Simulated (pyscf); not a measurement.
A first-order saddle from PySCF, ωB97X-D3(BJ)/def2-SVP:

```xyz
12

C     -1.3358     1.2459     0.3513
C     -0.4204     0.5699    -0.4690
C     -0.4346    -0.9229    -0.6671
H     -1.2334     1.1257    -1.1715
H     -2.2834     0.7663     0.6274
H     -1.2261     2.3200     0.5455
H      0.5136     1.1052    -0.6929
H     -1.4372    -1.3515    -0.5277
H     -0.0539    -1.1920    -1.6616
H      0.2422    -1.3617     0.0839
Cl    -0.5075     0.8225     2.8580
H     -1.5367     0.6171     3.6085
```
Charge +1, spin multiplicity 1.

Surface: singlet, charge 1. Lowest wavenumbers (cm⁻¹): 282i, 61, 86, 164, 223.

Name the species on either side of this saddle.

H₃C–CH⁺–CH₃ + hydrogen chloride (HCl) <-> H₃C–CH₂–CH₂–ClH⁺, a 1,2-hydride shift in the carbocation, with chlorine bonding to the carbon that the hydride leaves, read from left to right: C–H broken and C–Cl, C–H formed. At CCSD(T)/def2-TZVPP + ΔMP2(QZVPP) it lies +0.15 eV from the left side and +0.32 eV from the right (each side as separated species at their lowest minima found). On the reactant side the descent ends in a bound adduct (not fully relaxed), 0.39 eV under the separated species and 0.58 eV under the saddle at ωB97X-D3(BJ)/def2-TZVP. One saddle was located; it need not be the lowest between these sides. The CCSD(T) − MP2 part came from the unnamed code, without density fitting, on the same reference.
